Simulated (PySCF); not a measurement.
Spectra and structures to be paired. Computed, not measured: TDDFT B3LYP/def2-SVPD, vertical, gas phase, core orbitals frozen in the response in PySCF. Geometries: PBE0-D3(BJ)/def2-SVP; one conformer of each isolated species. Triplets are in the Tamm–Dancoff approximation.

A. `[H]/N=C\CC#C`
B. `C/C=C\C#N`
C. `C#C/C=N/C`
D. `N#CC1CC1`
E. `N[SiH2]P`

Lowest singlet levels (six at most, fewer where fewer were computed) with oscillator strengths:

1. 6.95 eV (f 0.002); 7.45 eV (f 0.024); 7.72 eV (f 0.004); 7.95 eV (f 0.008); 8.24 eV (f 0.083); 8.25 eV (f 0.013); T1 6.07 eV
2. 6.08 eV (f 0.350); 6.24 eV (f 0.001); 6.57 eV (f 0.002); 7.23 eV (f 0.009); 7.36 eV (f 0.000); 7.78 eV (f 0.112); T1 3.69 eV
3. 4.40 eV (f 0.001); 5.07 eV (f 0.000); 5.57 eV (f 0.274); 6.41 eV (f 0.000); 6.81 eV (f 0.018); 7.29 eV (f 0.031); T1 3.63 eV
4. 5.22 eV (f 0.003); 6.10 eV (f 0.004); 6.41 eV (f 0.021); 6.57 eV (f 0.004); 6.74 eV (f 0.003); 6.90 eV (f 0.002); T1 4.44 eV
5. 5.90 eV (f 0.010); 6.28 eV (f 0.014); 6.34 eV (f 0.030); 6.69 eV (f 0.029); 6.77 eV (f 0.009); 6.88 eV (f 0.224); T1 5.37 eV

Question: Which spectrum belongs to which structure?

Answer: 1 = D, 2 = B, 3 = C, 4 = A, 5 = E.
- A: S1 at 5.22 eV, HOMO→LUMO (92%); Löwdin shares by element: HOMO nitrogen 41%, carbon 40% or more (atoms not listed hold the other 20%); LUMO carbon 44% or more, nitrogen 35%, hydrogen 4% or more (atoms not listed hold the other 17%); HOMO -7.41 and LUMO -0.76 eV.
- B: S1 at 6.08 eV, HOMO→LUMO (90%); Löwdin shares by element: HOMO carbon 65% or more, nitrogen 20%; LUMO carbon 68% or more, nitrogen 16% (atoms not listed hold the other 16%); HOMO -7.77 and LUMO -1.66 eV.
- C: S1 at 4.40 eV, HOMO→LUMO (99%); Löwdin shares by element: HOMO nitrogen 62%, carbon 24% or more, hydrogen 5% or more; LUMO carbon 56% or more, nitrogen 30%; HOMO -7.45 and LUMO -1.61 eV; point group Cs, 2 of its 6 listed states under f = 0.0005.
- D: S1 at 6.95 eV, HOMO→LUMO (83%), HOMO→LUMO+2 (9%); Löwdin shares by element: HOMO carbon 51% or more, nitrogen 32% (atoms not listed hold the other 17%); LUMO carbon 26% or more, nitrogen 16%, hydrogen 13% or more (atoms not listed hold the other 44%); HOMO -8.37 and LUMO -0.04 eV; point group Cs.
- E: S1 at 5.90 eV, HOMO→LUMO (81%), HOMO-1→LUMO (15%); Löwdin shares by element: HOMO phosphorus 44%, nitrogen 22%, silicon 15%, hydrogen 5% or more; LUMO silicon 33%, phosphorus 18%, nitrogen 12%, hydrogen 10% or more (atoms not listed hold the other 28%); HOMO -7.04 and LUMO -0.21 eV.

Time and hardware: 5 timed runs behind this (TDDFT B3LYP/def2-SVPD; inputs of 9 to 10 atoms) took 19 to 65 s of wall time each (median 24 s), on one thread of AMD EPYC 9R45 or Intel Xeon 6975P-C (where recorded). Some hosts were shared, so the times are rough.
